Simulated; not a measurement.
Input for the program: R-r2SCAN/def2-TZVPP on BH, 2S+1 = 1, a spin state set in the input, which need not be the lowest, a point of a bond scan (R = 1.246 Å).

Input:
```yaml
crystal:
  periodic: [false, false, false]
  atoms:
    - {symbol: H, position_ang: [0.00000000, 0.00000000, 0.00000000]}
    - {symbol: B, position_ang: [0.00000000, 0.00000000, 1.24557200]}
basis:
  gaussian:
    orbitals: def2-TZVPP
    pivot_positions_ang: [[0.00000000, 0.00000000, 0.00000000], [0.00000000, 0.00000000, 1.24557200]]
hamiltonian:
  xc: {name: r2SCAN}
output: {forces: true, orbitals: {seedname: ./end}}
```

Task: What total energy does the run end on?

Result: -25.2632 hartree.
